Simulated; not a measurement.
**Energy of Pt in a hypothetical β-Sn-type structure (space group No. 141) less that of fcc Pt, by level of theory**

No measured value is used here.

| level (code) | value (meV/atom) |
|---|---|
| PBE | 297 |
| PBEsol | 355 |
| PBE-D3(BJ) | 366 |
| r²SCAN | … |

Q: Complete the blanks.

A: 
- r²SCAN, value (meV/atom): 271

Density-functional levels without +SOC have no spin–orbit coupling. Each level is taken at its own relaxed cell. The program's density-functional and Hartree–Fock values are scalar-relativistic unless marked +SOC, with PAW data made under PBE.
